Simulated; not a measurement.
The gradient vanishes at this geometry of ammonia.

```xyz
4

N      0.0055    -0.0032     0.2821
H     -0.5813    -0.7394    -0.0910
H     -0.3532     0.8730    -0.0773
H      0.9290    -0.1305    -0.1136
```
Charge 0, spin multiplicity 1.

**Question.** Minimum or saddle, according to frozen-core MP2/def2-TZVP, restricted?

**Answer.** Minimum. Harmonic wavenumbers (cm⁻¹): 1052, 1684, 1684, 3494, 3642, 3642. No other multiplicity that converged ends lower.
